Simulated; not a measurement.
Job for the program: R-RI-MP2/def2-TZVPPD on C3H8 (SMILES CCC) with ghost functions, monomers drawn apart or pushed together. Files ending in .json are basis or fitting sets from the Basis Set Exchange.

Input:
```yaml
crystal:
  periodic: [false, false, false]
  atoms:
    - {symbol: C, position_ang: [0.64826187, -1.14889322, 4.74723285]}
    - {symbol: C, position_ang: [0.02020049, -0.00187297, 5.53443137]}
    - {symbol: C, position_ang: [-0.60721344, 1.06094330, 4.63642065]}
    - {symbol: H, position_ang: [1.09088190, -1.89769049, 5.40655170]}
    - {symbol: H, position_ang: [-0.09857603, -1.65657463, 4.13025505]}
    - {symbol: H, position_ang: [1.44069396, -0.78436402, 4.08743651]}
    - {symbol: H, position_ang: [0.78133766, 0.46060665, 6.16947412]}
    - {symbol: H, position_ang: [-0.73986584, -0.40150719, 6.21198842]}
    - {symbol: H, position_ang: [-1.04906128, 1.86930872, 5.22162695]}
    - {symbol: H, position_ang: [0.13678464, 1.50336460, 3.96934698]}
    - {symbol: H, position_ang: [-1.39625196, 0.63447882, 4.01208335]}
basis:
  gaussian:
    orbitals: def2-TZVPPD.json
    fitting: {mean_field: def2-universal-JKFIT, correlation: def2-TZVPPD-RIFIT.json}
    ghost_atoms:
      - {symbol: I, position_ang: [-0.07539172, -0.14268552, -0.62459203]}
      - {symbol: H, position_ang: [0.20738496, -0.56264426, 0.90847551]}
magnetization: {spin_polarized: false}
correlation: {method: mp2, electrons: outside_noble_gas}
scf: {lower_state_search: off}
```

### Question
Give the final energy of this run.

### Answer
-118.8553 hartree.
